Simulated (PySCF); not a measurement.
# Multinuclear NMR of C3H6N2

Structure with atom numbers: `[CH3:1][N:2]([CH3:3])[C:4]#[N:5]`. Hydrogens are named by the atom that carries them.

How the numbers were obtained: coordinates at the PBE0-D3(BJ)/def2-SVP level, J: B3LYP/pcJ-1 (spin–dipole term only in couplings to heteroatoms), shielding tensors at PBE0/pcSseg-1 (GIAO), in PySCF (no relativistic terms, no solvent model, single conformer, one averaged value for each set of equivalent atoms).

Problem. What are the 15N shifts?

Solution. 
| atoms | environment | σ (ppm) | δ (ppm) |
| --- | --- | --- | --- |
| N5 | nitrile nitrogen | 15.0 | -164.2 |
| N2 | nitrogen bonded to 3 C | 231.0 | -362.0 |

Shieldings were converted by a linear fit to measured shifts: 15N: δ = -150.45 − 0.916σ (rms 7.2 ppm, 79 shifts vs CH3NO2, solution or neat liquid). Occasional misses reach two or three times the rms, and more in compound classes unlike the fitted ones. Couplings are scaled by factors fitted to measured values: 2J(H,H) × 0.91 (rms 0.6 Hz); all others are unscaled and can be 10–30 % off.

Couplings (the largest are listed; each averaged over equivalent pairs): 1J(N2,C4) = -32.4 Hz, 1J(C4,N5) = -16.4 Hz, 1J(C1,N2) = -12.5 Hz, 2J(N2,N5) = -3.6 Hz. Signs are for 15N, whose magnetogyric ratio is negative.

On a 500 MHz spectrometer 15N resonates near 50.7 MHz, so 1 ppm is 50.7 Hz.

Wall time of the runs with 11 atoms in the input: PBE0/pcSseg-1 NMR shielding, 9.6 s; B3LYP/pcJ-1 indirect spin-spin coupling, 19 s. They ran on one thread of Arm Neoverse V2. This isn't a like-for-like benchmark. The hosts were shared with other jobs.
